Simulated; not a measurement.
**OH⁻ ··· CO2**

The pair of OH⁻ (SMILES [OH-], atoms 1–2) and CO2 (SMILES O=C=O, atoms 3–5), both closed shells, in one local arrangement (a lower one may exist), relaxed at PBE0-D4/def2-TZVPD:

O1  (0.227, 0.311, -0.963)
H2  (-0.359, -0.354, -1.337)
O3  (-0.704, -0.855, 0.710)
C4  (0.082, 0.075, 0.439)
O5  (0.753, 0.823, 1.150)
(Å)

Program: an electronic-structure code. Basis: def2-TZVPPD, with def2-QZVPPD for the basis limit. Cores are frozen in the correlated methods. B3LYP uses VWN-RPA correlation. Extrapolation: Hartree–Fock as exp(−7.88 √X), correlation as X^−2.97. Interaction energies count from these two fragments, frozen as in the pair, with the counterpoise correction; negative means bound.

Question: What is the interaction energy by CCSD(T) at an estimated basis limit (MP2 extrapolated from triple and quadruple zeta, plus CCSD(T) − MP2 in triple zeta)? (To be estimated.)

Answer: The calculation gives: -398.3 kJ/mol. Hartree–Fock alone gives -492.0 kJ/mol at the basis limit. It counts from the two fragments frozen as in the pair.

The same quantity by other methods in triple zeta, and each one's difference from that estimate:
| method | E_int (kJ/mol) | difference |
| --- | --- | --- |
| PBE-D4 | -376.1 | 22.3 |
| revPBE-D4 | -361.5 | 36.8 |
| BLYP-D4 | -346.7 | 51.6 |
| r2SCAN-D4 | -409.2 | -10.9 |
| B97M-V | -405.2 | -6.9 |
| PBE0-D4 | -433.3 | -35.0 |
| B3LYP-D4 | -400.1 | -1.8 |
| HSE06-D4 | -432.9 | -34.6 |
| wB97X-V | -428.8 | -30.5 |
| wB97M-V | -420.9 | -22.6 |
| B2PLYP | -376.5 | 21.8 |
| HF | -490.6 | -92.3 |
| MP2 | -360.0 | 38.3 |
| CCSD | -406.5 | -8.2 |
| CCSD(T) | -379.3 | 19.1 |
Differences are method less estimate.

Question: Which atoms make the shortest contact between the fragments?

Answer: O1 and C4, 1.43 Å apart.

Energy to bend the free fragments (PBE0-D4 minima) into their shapes in the pair, CCSD(T)/def2-TZVPPD: OH⁻ 0.0 kJ/mol; CO2 193.2 kJ/mol. This must be added to the interaction energy to get the binding energy from relaxed fragments.

Basis-set superposition shift (counterpoise-corrected less uncorrected): CCSD(T) 12.9; MP2 13.2; HF 0.5; PBE0-D4 1.3; wB97M-V 0.9 kJ/mol.

T1 diagnostic: at most 0.027. The restricted Hartree–Fock reference is unstable towards an unrestricted one at one or more of these structures.

For scale, one of the runs: CCSD(T)/def2-TZVPPD, 174 basis functions, launched by `dft run in.yaml --threads 2 --pin off --events-out ev --progress --plain --max-ram 5222MiB`. The run took 19 s on 2 CPU threads of an Arm Neoverse V1 (shared host), with 1.2 GiB of host memory at its peak.
